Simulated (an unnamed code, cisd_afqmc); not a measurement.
System: C2HO, charge 0, doublet. C2HO (SMILES [CH]=C=O, doublet).
B3LYP-D3(BJ)/def2-TZVP minimum from the unnamed code:
```xyz
4

C      0.2424    -0.1985    -1.2225
C     -0.0383    -0.0128     0.0205
H     -0.2306    -0.6396    -2.0763
O     -0.1243     0.2384     1.1610
```
Charge 0, spin multiplicity 2.

Atomisation energy term by term, kcal/mol (programs: unnamed code, cisd_afqmc). Radicals and triplets start from unrestricted determinants; spin-orbit coupling is neglected. Cores are frozen in correlated methods. Rows without X2C or -DK are non-relativistic. AFQMC/CISD: phaseless, guided by CISD from CCSD amplitudes; bars are statistical, one sigma. Outlying blocks are dropped, and bars are widened where a walk drifts. Over all cases where full CI ran beside it in this data, AFQMC minus full CI had a median of +0.1 mEh and passed +0.4 mEh in a tenth of the cases. CBS(X,Y): correlation extrapolated as X^-3, Hartree-Fock from the larger set. A bracket is a step between two methods taken in the basis named. 'core' is core correlation in cc-pwCVTZ, 'X2C' scalar relativity in cc-pVTZ-DK, both at CCSD(T). For partners of very few electrons the exact lower level stands in for a higher one. The UHF reference of C2HO ([CH]=C=O, doublet) is spin-contaminated (<S^2> up to 0.07 over the pure value in the sets run).

```csv
term,basis,kcal/mol
Hartree-Fock,cc-pVQZ,280.62
CCSD correlation,"CBS(cc-pVTZ,cc-pVQZ)",124.15
(T),"CBS(cc-pVTZ,cc-pVQZ)",12.98
CCSDT(Q) - CCSD(T),cc-pVTZ,0.95
core correlation,cc-pwCVTZ,2.39
scalar relativity,"X2C, cc-pVTZ-DK",-0.43
minus zero-point energy,"B3LYP-D3(BJ)/def2-TZVP, harmonic",-11.77
sum: D0,,408.9
```

The step beyond CCSD(T) by other levels: AFQMC/CISD in cc-pVDZ 1.24 ± 0.26; CCSDT(Q) in cc-pVDZ 1.44; AFQMC/CISD in cc-pVTZ 0.06 ± 0.58 kcal/mol.
